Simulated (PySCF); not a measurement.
CHN, charge -1, doublet, at the geometry of the source list (a state made from the parent by changing its charge; the spin is typed, not shown lowest) (in this run its highest filled SCF level lies above zero, so its values depend strongly on the basis, on diffuse functions most of all), with bond 3-2 at 1.6 times its length. Base run: TPSS/aug-cc-pVDZ (PySCF).

Input for PySCF:
```python
from pyscf import gto, scf, dft

mol = gto.Mole()
mol.atom = '''
    C     1.088800    0.186900    0.000000
    N    -0.052700   -0.009000    0.000000
    H    -1.626300   -0.279240    0.000000
'''
mol.basis = 'aug-cc-pvdz'
mol.charge = -1
mol.spin = 1
mol.verbose = 4
mol.build()

mf = dft.UKS(mol)
mf.xc = 'tpss'
mf.kernel()
```

The base run was repeated with changes; each row names its change, and settings that it needs were set with it.

```tsv
change	ΔE vs base (µEh)	SCF cycles	<S^2>	outcome
base	0.0	11	0.755	converged
init_guess = sap	0.0	12	0.755	converged
level_shift = 0.1 (with mf.max_cycle = 100)	0.0	13	0.755	converged
diis = off; damp = 0.6 (with mf.diis_start_cycle = 200; with mf.max_cycle = 150)	0.0	26	0.755	converged
diis_space = 20	0.0	11	0.755	converged
diis_space = 4	0.0	14	0.755	converged
diis_space = 2	0.0	20	0.755	converged
DIIS = ADIIS	0.0	19	0.755	converged
conv_tol = 1e-11	0.0	12	0.755	converged
init_guess = huckel	0.0	12	0.755	converged
diis = off; damp = 0.3 (with mf.diis_start_cycle = 200; with mf.max_cycle = 150)	-	150	-	not converged
conv_tol_grad = 1e-3	0.0	11	0.755	converged
level_shift = 0.5 (with mf.max_cycle = 100)	0.0	43	0.755	converged
```

Open shells are given as the SCF converged; they aren't shown to be the lowest states, and a large step between rows can be another state.
